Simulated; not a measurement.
The volume per atom in a series of structures.

Cell A: HC (P-1), 32 atoms in the cell; this is a structure built by hand that this text hasn't matched to a measured one, k-point mesh 6×6×4 on the run's own vectors.
```yaml
crystal:
  lattice:
    - [6.07836, 0.01120, -0.00620]
    - [2.21463, 5.66234, -0.01825]
    - [1.96589, 1.38287, 8.75429]
  atoms:
    - { symbol: C, position: [0.91389, 0.32607, 0.40056] }
    - { symbol: C, position: [0.14096, 0.27548, 0.32972] }
    - { symbol: C, position: [0.22429, 0.35925, 0.17056] }
    - { symbol: C, position: [0.17363, 0.58651, 0.09959] }
    - { symbol: C, position: [0.02344, 0.80366, 0.16452] }
    - { symbol: C, position: [0.79606, 0.85457, 0.23512] }
    - { symbol: C, position: [0.64551, 0.70406, 0.26467] }
    - { symbol: C, position: [0.69654, 0.47651, 0.33545] }
    - { symbol: H, position: [0.88444, 0.23708, 0.51788] }
    - { symbol: H, position: [0.27955, 0.14722, 0.39484] }
    - { symbol: H, position: [0.35227, 0.22086, 0.10555] }
    - { symbol: H, position: [0.26231, 0.61627, 0.98231] }
    - { symbol: H, position: [0.10059, 0.94663, 0.14235] }
    - { symbol: H, position: [0.70710, 0.03414, 0.26591] }
    - { symbol: H, position: [0.46584, 0.79317, 0.23376] }
    - { symbol: H, position: [0.55354, 0.39940, 0.35762] }
    - { symbol: C, position: [0.08611, 0.67393, 0.59944] }
    - { symbol: C, position: [0.85904, 0.72452, 0.67028] }
    - { symbol: C, position: [0.77571, 0.64075, 0.82944] }
    - { symbol: C, position: [0.82637, 0.41349, 0.90041] }
    - { symbol: C, position: [0.97656, 0.19634, 0.83548] }
    - { symbol: C, position: [0.20394, 0.14543, 0.76488] }
    - { symbol: C, position: [0.35449, 0.29594, 0.73533] }
    - { symbol: C, position: [0.30346, 0.52349, 0.66455] }
    - { symbol: H, position: [0.11556, 0.76292, 0.48212] }
    - { symbol: H, position: [0.72045, 0.85278, 0.60516] }
    - { symbol: H, position: [0.64773, 0.77914, 0.89445] }
    - { symbol: H, position: [0.73769, 0.38373, 0.01769] }
    - { symbol: H, position: [0.89941, 0.05337, 0.85765] }
    - { symbol: H, position: [0.29290, 0.96586, 0.73409] }
    - { symbol: H, position: [0.53416, 0.20683, 0.76624] }
    - { symbol: H, position: [0.44646, 0.60060, 0.64238] }
```

Cell B: HC (Aea2), 32 atoms in the cell; this is a structure built by hand that this text hasn't matched to a measured one, k-point mesh 5×5×5 on the run's own vectors.
```yaml
crystal:
  lattice:
    - [0.00000, 3.74905, 5.38241]
    - [0.00000, 3.74905, -5.38241]
    - [-7.49301, 0.00000, 0.00000]
  atoms:
    - { symbol: C, position: [0.23586, 0.57198, 0.01894] }
    - { symbol: C, position: [0.05441, 0.56670, 0.10525] }
    - { symbol: C, position: [0.00530, 0.75130, 0.17954] }
    - { symbol: C, position: [0.00990, 0.93294, 0.09361] }
    - { symbol: C, position: [0.06706, 0.99010, 0.90639] }
    - { symbol: C, position: [0.24870, 0.99470, 0.82046] }
    - { symbol: C, position: [0.43330, 0.94559, 0.89475] }
    - { symbol: C, position: [0.42802, 0.76414, 0.98106] }
    - { symbol: H, position: [0.25004, 0.41618, 0.98108] }
    - { symbol: H, position: [0.93254, 0.40753, 0.13435] }
    - { symbol: H, position: [0.94252, 0.72791, 0.31613] }
    - { symbol: H, position: [0.95033, 0.04546, 0.16683] }
    - { symbol: H, position: [0.95454, 0.04967, 0.83317] }
    - { symbol: H, position: [0.27209, 0.05748, 0.68387] }
    - { symbol: H, position: [0.59247, 0.06746, 0.86565] }
    - { symbol: H, position: [0.58382, 0.74996, 0.01892] }
    - { symbol: C, position: [0.92802, 0.26414, 0.51894] }
    - { symbol: C, position: [0.93330, 0.44559, 0.60525] }
    - { symbol: C, position: [0.74870, 0.49470, 0.67954] }
    - { symbol: C, position: [0.56706, 0.49010, 0.59361] }
    - { symbol: C, position: [0.50990, 0.43294, 0.40639] }
    - { symbol: C, position: [0.50530, 0.25130, 0.32046] }
    - { symbol: C, position: [0.55441, 0.06670, 0.39475] }
    - { symbol: C, position: [0.73586, 0.07198, 0.48106] }
    - { symbol: H, position: [0.08382, 0.24996, 0.48108] }
    - { symbol: H, position: [0.09247, 0.56746, 0.63435] }
    - { symbol: H, position: [0.77209, 0.55748, 0.81613] }
    - { symbol: H, position: [0.45454, 0.54967, 0.66683] }
    - { symbol: H, position: [0.45033, 0.54546, 0.33317] }
    - { symbol: H, position: [0.44252, 0.22791, 0.18387] }
    - { symbol: H, position: [0.43254, 0.90753, 0.36565] }
    - { symbol: H, position: [0.75004, 0.91618, 0.51892] }
```

Plane-wave PAW calculations with the program, its default PAW set. Each column's cells are at rest at that level. The structures are the rest points that the relaxations reached, not proven lowest. Larger cells are relaxed from a start prepared with the learned potential CHGNet, on a coarser mesh till forces fall under 0.03 eV/Å, which some starts already meet. The meshes named are those of the closing points.

Values (Å³):

```json
[
 {"system": "A", "PBE+D3(BJ)": "9.42", "r2SCAN+D4 (own geometry)": "9.23"},
 {"system": "B", "PBE+D3(BJ)": "9.45", "r2SCAN+D4 (own geometry)": "9.32"}
]
```

With PBE+D3(BJ) the value differs by no more than 0.03 Å³ between the cells. With r2SCAN+D4 (own geometry) the value of B exceeds that of A by 0.09 Å³.
